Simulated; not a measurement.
Debugging a test of scalar relativity of FSi (charge -1) (Python API).

`fsi.py`
```python
import logging
import sys

import dft as az
from ase import Atoms
import numpy as np

logging.basicConfig(stream=sys.stdout, format="%(levelname)s %(message)s")
logger = logging.getLogger("calc")
logger.setLevel(logging.INFO)

FUNCTIONAL = "PBE"
NET_CHARGE = -1


def main() -> None:
    atoms = Atoms(["Si", "F"], positions=[
        (0.0, 0.0, 0.0),
        (0.0, 0.0, 1.83),
    ])
    system = az.Crystal.molecule_from_ase(atoms)

    setup = (
        system.calculation()
        .functional(FUNCTIONAL)
        .charge(NET_CHARGE)
        .forces()
    )
    sets = {"none": "cc-pVTZ", "scalar": "cc-pVTZ-DK"}
    found = {kind: setup.basis(gaussian=basis).pseudopotentials(relativity=kind).run().report for kind, basis in sets.items()}
    for kind, each in found.items():
        dipole = 4.803205 * np.linalg.norm(each["charge_distribution"]["dipole_moment_e_ang"])
        logger.info(f"{kind:7s} E = {each['free_energy_ev']:.4f} eV  dipole {dipole:.3f} D  largest force component {np.abs(each['forces_ev_ang']).max():.4f} eV/A")
    logger.info(f"relativity lowers the total energy by {found['none']['free_energy_ev'] - found['scalar']['free_energy_ev']:.3f} eV")


if __name__ == "__main__":
    main()
```

```console
$ python fsi.py
INFO none    E = -10587.8312 eV  dipole 1.502 D  largest force component 1.2596 eV/A
INFO scalar  E = -10606.8332 eV  dipole 1.491 D  largest force component 1.2465 eV/A
INFO relativity lowers the total energy by 19.002 eV
```

The script ran to its end, but the result can't be trusted. Why?

The fault: an open-shell molecule is run without spin. Mended:

```diff
--- before
+++ after
@@ -26,2 +26,3 @@
         .charge(NET_CHARGE)
+        .spin("collinear", total=2)
         .forces()
```

After the fix:

Running `python fsi.py` prints:
```text
INFO none    E = -10588.9268 eV  dipole 1.449 D  largest force component 1.1695 eV/A
INFO scalar  E = -10607.9281 eV  dipole 1.437 D  largest force component 1.1564 eV/A
INFO relativity lowers the total energy by 19.001 eV
```

Total energies depend on the basis set; only differences at equal settings carry meaning. The geometry is a force-field or estimated start, not a minimum of this method. The basis set changes with the Hamiltonian (a set recontracted for scalar relativity), and most of the change in the total lies in the cores. The run takes the species as open-shell (spin multiplicity 3), which needn't be its ground state. An ion's dipole depends on the origin; the program takes it about the centre of nuclear charge. The spin state was assumed, and another may lie lower. Anions want diffuse functions, which this basis lacks. Wall time of the script: 2.5 s on 1 thread of Arm Neoverse V1, on a shared host, peak memory 0.17 GiB.
